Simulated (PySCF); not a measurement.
3-methylfuran (SMILES c1c(C)cco1)

Molfile (atoms numbered from 1):
```
C5H6O
     RDKit          3D

 12 12  0  0  0  0  0  0  0  0999 V2000
   -1.7182   -0.0970    0.3702 C   0  0  0  0  0  0  0  0  0  0  0  0
   -0.2783    0.0731    0.0376 C   0  0  0  0  0  0  0  0  0  0  0  0
    0.7127   -0.9546   -0.0830 C   0  0  0  0  0  0  0  0  0  0  0  0
    1.8725   -0.3339   -0.3972 C   0  0  0  0  0  0  0  0  0  0  0  0
    1.6876    1.0005   -0.4814 O   0  0  0  0  0  0  0  0  0  0  0  0
    0.3795    1.2308   -0.2151 C   0  0  0  0  0  0  0  0  0  0  0  0
   -2.2334    0.8645    0.3895 H   0  0  0  0  0  0  0  0  0  0  0  0
   -2.2222   -0.7329   -0.3623 H   0  0  0  0  0  0  0  0  0  0  0  0
   -1.8462   -0.5654    1.3498 H   0  0  0  0  0  0  0  0  0  0  0  0
    0.5688   -2.0159    0.0480 H   0  0  0  0  0  0  0  0  0  0  0  0
    2.8730   -0.6869   -0.5845 H   0  0  0  0  0  0  0  0  0  0  0  0
    0.0639    2.2610   -0.2425 H   0  0  0  0  0  0  0  0  0  0  0  0
  1  2  1  0
  2  3  1  0
  3  4  2  0
  4  5  1  0
  5  6  1  0
  6  2  2  0
  1  7  1  0
  1  8  1  0
  1  9  1  0
  3 10  1  0
  4 11  1  0
  6 12  1  0
M  END
```

Method used: quadratic response CAM-B3LYP/def2-TZVPD first hyperpolarisability, Taylor convention, gas phase (PySCF). Geometry: PBE0-D3(BJ)/def2-TZVP.

Task: Give the tensor of the static β(0;0,0) in the axes of these coordinates.

Result: In au, Taylor convention; rows are the first index (the induced dipole):
```tsv
	xx	yy	zz	xy	xz	yz
x	-10.9	+30.1	+6.3	+36.1	+2.1	-4.5
y	+36.1	-16.0	+26.2	+30.1	-4.5	-0.3
z	+2.1	-0.3	-11.9	-4.5	+6.3	+26.2
```
Norm of βᵢ = ⅓ Σⱼ (βᵢⱼⱼ + βⱼᵢⱼ + βⱼⱼᵢ): 53.8 au, hyper-Rayleigh value 33.5 au.

Cost: the PySCF run behind this (12 atoms in its input) took 44 s of wall time on one thread of Arm Neoverse V2, with a peak memory of 1 GiB. The host was shared, so the time is rough.
